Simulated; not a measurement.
# Molecular dynamics of AlFH$_{2}$O

Input file:

```yaml
crystal:
  periodic: [false, false, false]
  atoms:
    - { symbol: Al, position_ang: [0.027575, -0.073435, -0.030906] }
    - { symbol: F, position_ang: [-0.05414, -0.066339, 1.623421] }
    - { symbol: H, position_ang: [1.390957, 0.187002, -0.757864] }
    - { symbol: O, position_ang: [-1.373861, -0.364607, -0.952861] }
    - { symbol: H, position_ang: [-2.232232, -0.52932, -0.543289] }
basis:
  gaussian: { orbitals: "6-31G*" }
hamiltonian:
  xc: b3lyp
md:
  timestep: 0.25
  n_steps: 100
  ensemble: nve
  temperature: 700.0
  initial_velocities: maxwell_boltzmann
  seed: 130824
  masses: [{ species: H, mass: 2.014 }]
```

Run as:

```bash
$ dft run input.yaml --threads 1 --pin off --max-ram 2048MiB --backend cpu --events-out ev --progress --plain --runs-dir out
```

It starts from a relaxed structure.

Output, in part (one step line in 2, the closing report, with atoms numbered from 0):

```
md step     0: t =     0.00 fs  T =   700.0 K  F+E_penalty+E_count = -11396.54657750 eV  E_kin = 0.271446 eV  conserved = -11396.27513150 eV  (21 SCF iters)
md step     2: t =     0.50 fs  T =   695.4 K  F+E_penalty+E_count = -11396.54479403 eV  E_kin = 0.269663 eV  conserved = -11396.27513069 eV  (21 SCF iters)
md step     4: t =     1.00 fs  T =   681.8 K  F+E_penalty+E_count = -11396.53952802 eV  E_kin = 0.264402 eV  conserved = -11396.27512596 eV  (21 SCF iters)
md step     6: t =     1.50 fs  T =   660.1 K  F+E_penalty+E_count = -11396.53109713 eV  E_kin = 0.255978 eV  conserved = -11396.27511866 eV  (21 SCF iters)
md step     8: t =     2.00 fs  T =   631.5 K  F+E_penalty+E_count = -11396.51998222 eV  E_kin = 0.244871 eV  conserved = -11396.27511072 eV  (21 SCF iters)
md step    10: t =     2.50 fs  T =   597.3 K  F+E_penalty+E_count = -11396.50670738 eV  E_kin = 0.231603 eV  conserved = -11396.27510406 eV  (21 SCF iters)
md step    12: t =     3.00 fs  T =   558.6 K  F+E_penalty+E_count = -11396.49172398 eV  E_kin = 0.216624 eV  conserved = -11396.27509977 eV  (21 SCF iters)
md step    14: t =     3.50 fs  T =   516.4 K  F+E_penalty+E_count = -11396.47534286 eV  E_kin = 0.200245 eV  conserved = -11396.27509772 eV  (21 SCF iters)
md step    16: t =     4.00 fs  T =   471.0 K  F+E_penalty+E_count = -11396.45774179 eV  E_kin = 0.182645 eV  conserved = -11396.27509669 eV  (21 SCF iters)
md step    18: t =     4.50 fs  T =   422.8 K  F+E_penalty+E_count = -11396.43904440 eV  E_kin = 0.163950 eV  conserved = -11396.27509453 eV  (21 SCF iters)
md step    20: t =     5.00 fs  T =   372.2 K  F+E_penalty+E_count = -11396.41943874 eV  E_kin = 0.144349 eV  conserved = -11396.27508952 eV  (22 SCF iters)
md step    22: t =     5.50 fs  T =   320.3 K  F+E_penalty+E_count = -11396.39928548 eV  E_kin = 0.124205 eV  conserved = -11396.27508075 eV  (20 SCF iters)
md step    24: t =     6.00 fs  T =   268.5 K  F+E_penalty+E_count = -11396.37917516 eV  E_kin = 0.104107 eV  conserved = -11396.27506851 eV  (20 SCF iters)
md step    26: t =     6.50 fs  T =   218.8 K  F+E_penalty+E_count = -11396.35991322 eV  E_kin = 0.084859 eV  conserved = -11396.27505398 eV  (20 SCF iters)
md step    28: t =     7.00 fs  T =   173.8 K  F+E_penalty+E_count = -11396.34243791 eV  E_kin = 0.067399 eV  conserved = -11396.27503932 eV  (20 SCF iters)
md step    30: t =     7.50 fs  T =   135.8 K  F+E_penalty+E_count = -11396.32769244 eV  E_kin = 0.052666 eV  conserved = -11396.27502667 eV  (20 SCF iters)
md step    32: t =     8.00 fs  T =   106.9 K  F+E_penalty+E_count = -11396.31648503 eV  E_kin = 0.041467 eV  conserved = -11396.27501805 eV  (20 SCF iters)
md step    34: t =     8.50 fs  T =    88.6 K  F+E_penalty+E_count = -11396.30936607 eV  E_kin = 0.034351 eV  conserved = -11396.27501470 eV  (20 SCF iters)
md step    36: t =     9.00 fs  T =    81.3 K  F+E_penalty+E_count = -11396.30654825 eV  E_kin = 0.031531 eV  conserved = -11396.27501703 eV  (20 SCF iters)
md step    38: t =     9.50 fs  T =    84.7 K  F+E_penalty+E_count = -11396.30788406 eV  E_kin = 0.032860 eV  conserved = -11396.27502440 eV  (20 SCF iters)
md step    40: t =    10.00 fs  T =    97.7 K  F+E_penalty+E_count = -11396.31290615 eV  E_kin = 0.037871 eV  conserved = -11396.27503531 eV  (21 SCF iters)
md step    42: t =    10.50 fs  T =   118.3 K  F+E_penalty+E_count = -11396.32092401 eV  E_kin = 0.045876 eV  conserved = -11396.27504761 eV  (22 SCF iters)
md step    44: t =    11.00 fs  T =   144.7 K  F+E_penalty+E_count = -11396.33115902 eV  E_kin = 0.056100 eV  conserved = -11396.27505900 eV  (21 SCF iters)
md step    46: t =    11.50 fs  T =   174.9 K  F+E_penalty+E_count = -11396.34288892 eV  E_kin = 0.067821 eV  conserved = -11396.27506757 eV  (21 SCF iters)
md step    48: t =    12.00 fs  T =   207.6 K  F+E_penalty+E_count = -11396.35556505 eV  E_kin = 0.080493 eV  conserved = -11396.27507243 eV  (21 SCF iters)
md step    50: t =    12.50 fs  T =   241.9 K  F+E_penalty+E_count = -11396.36886753 eV  E_kin = 0.093794 eV  conserved = -11396.27507386 eV  (21 SCF iters)
md step    52: t =    13.00 fs  T =   277.5 K  F+E_penalty+E_count = -11396.38267825 eV  E_kin = 0.107605 eV  conserved = -11396.27507374 eV  (21 SCF iters)
md step    54: t =    13.50 fs  T =   314.4 K  F+E_penalty+E_count = -11396.39697639 eV  E_kin = 0.121902 eV  conserved = -11396.27507432 eV  (21 SCF iters)
md step    56: t =    14.00 fs  T =   352.3 K  F+E_penalty+E_count = -11396.41169543 eV  E_kin = 0.136618 eV  conserved = -11396.27507760 eV  (21 SCF iters)
md step    58: t =    14.50 fs  T =   390.7 K  F+E_penalty+E_count = -11396.42659773 eV  E_kin = 0.151513 eV  conserved = -11396.27508447 eV  (20 SCF iters)
md step    60: t =    15.00 fs  T =   428.4 K  F+E_penalty+E_count = -11396.44122047 eV  E_kin = 0.166126 eV  conserved = -11396.27509420 eV  (20 SCF iters)
md step    62: t =    15.50 fs  T =   463.7 K  F+E_penalty+E_count = -11396.45491790 eV  E_kin = 0.179813 eV  conserved = -11396.27510498 eV  (20 SCF iters)
md step    64: t =    16.00 fs  T =   494.8 K  F+E_penalty+E_count = -11396.46698257 eV  E_kin = 0.191868 eV  conserved = -11396.27511423 eV  (22 SCF iters)
md step    66: t =    16.50 fs  T =   520.1 K  F+E_penalty+E_count = -11396.47679897 eV  E_kin = 0.201679 eV  conserved = -11396.27511988 eV  (20 SCF iters)
md step    68: t =    17.00 fs  T =   538.6 K  F+E_penalty+E_count = -11396.48397255 eV  E_kin = 0.208852 eV  conserved = -11396.27512088 eV  (20 SCF iters)
md step    70: t =    17.50 fs  T =   550.0 K  F+E_penalty+E_count = -11396.48839539 eV  E_kin = 0.213278 eV  conserved = -11396.27511756 eV  (20 SCF iters)
md step    72: t =    18.00 fs  T =   554.8 K  F+E_penalty+E_count = -11396.49023594 eV  E_kin = 0.215125 eV  conserved = -11396.27511103 eV  (20 SCF iters)
md step    74: t =    18.50 fs  T =   553.8 K  F+E_penalty+E_count = -11396.48986759 eV  E_kin = 0.214765 eV  conserved = -11396.27510294 eV  (20 SCF iters)
md step    76: t =    19.00 fs  T =   548.4 K  F+E_penalty+E_count = -11396.48776304 eV  E_kin = 0.212668 eV  conserved = -11396.27509522 eV  (20 SCF iters)
md step    78: t =    19.50 fs  T =   539.7 K  F+E_penalty+E_count = -11396.48438331 eV  E_kin = 0.209294 eV  conserved = -11396.27508919 eV  (17 SCF iters)
md step    80: t =    20.00 fs  T =   528.7 K  F+E_penalty+E_count = -11396.48008721 eV  E_kin = 0.205001 eV  conserved = -11396.27508576 eV  (18 SCF iters)
md step    82: t =    20.50 fs  T =   515.7 K  F+E_penalty+E_count = -11396.47507458 eV  E_kin = 0.199989 eV  conserved = -11396.27508513 eV  (18 SCF iters)
md step    84: t =    21.00 fs  T =   501.0 K  F+E_penalty+E_count = -11396.46937176 eV  E_kin = 0.194285 eV  conserved = -11396.27508684 eV  (18 SCF iters)
md step    86: t =    21.50 fs  T =   484.2 K  F+E_penalty+E_count = -11396.46285918 eV  E_kin = 0.187769 eV  conserved = -11396.27508989 eV  (18 SCF iters)
md step    88: t =    22.00 fs  T =   464.8 K  F+E_penalty+E_count = -11396.45533533 eV  E_kin = 0.180242 eV  conserved = -11396.27509287 eV  (23 SCF iters)
md step    90: t =    22.50 fs  T =   442.3 K  F+E_penalty+E_count = -11396.44660576 eV  E_kin = 0.171512 eV  conserved = -11396.27509425 eV  (21 SCF iters)
md step    92: t =    23.00 fs  T =   416.4 K  F+E_penalty+E_count = -11396.43657856 eV  E_kin = 0.161486 eV  conserved = -11396.27509274 eV  (21 SCF iters)
md step    94: t =    23.50 fs  T =   387.5 K  F+E_penalty+E_count = -11396.42534407 eV  E_kin = 0.150256 eV  conserved = -11396.27508774 eV  (21 SCF iters)
md step    96: t =    24.00 fs  T =   356.2 K  F+E_penalty+E_count = -11396.41321327 eV  E_kin = 0.138134 eV  conserved = -11396.27507957 eV  (18 SCF iters)
md step    98: t =    24.50 fs  T =   324.0 K  F+E_penalty+E_count = -11396.40069675 eV  E_kin = 0.125627 eV  conserved = -11396.27506957 eV  (17 SCF iters)
md step   100: t =    25.00 fs  T =   292.3 K  F+E_penalty+E_count = -11396.38842072 eV  E_kin = 0.113361 eV  conserved = -11396.27505976 eV  (23 SCF iters)
Total energy: -11396.38865176 eV, -418.8095582026 hartree
Atom 0 at     0.041365    -0.064966    -0.011996 Å, force    -1.746231    -0.363352    -0.876532 eV/Å
Atom 1 at    -0.023429    -0.064365     1.653165 Å, force     0.014168     0.012575    -0.387566 eV/Å
Atom 2 at     1.407010     0.215834    -0.771704 Å, force    -0.283471    -0.082265     0.155675 eV/Å
Atom 3 at    -1.420845    -0.396469    -0.988497 Å, force     2.418585     0.449195     0.645270 eV/Å
Atom 4 at    -2.349501    -0.437121    -0.780272 Å, force    -0.403051    -0.016152     0.463153 eV/Å
Dipole moment:    -0.158830     0.026526    -0.048012 e Å
```

All steps were run. The conserved energy stayed within 0.024 meV per atom of its start (net change 0.014 meV per atom), so the integration is sound. A run of 0.025 ps of so small a system gives no equilibrium averages.

The same pairs are bonded in the first frame and the last. Pairs count as bonded within 1.25 times the sum of covalent radii (0.12 Å more for H–H).

Last frame:

```xyz
5
Properties=species:S:1:pos:R:3
Al 0.041 -0.065 -0.012
F -0.023 -0.064 1.653
H 1.407 0.216 -0.772
O -1.421 -0.397 -0.989
H -2.349 -0.437 -0.780
```

Run time: 2.7 min on 1 thread of AMD EPYC 7R43 64-Core Processor (Zen 3), on a shared host, peak memory 0.12 GiB.
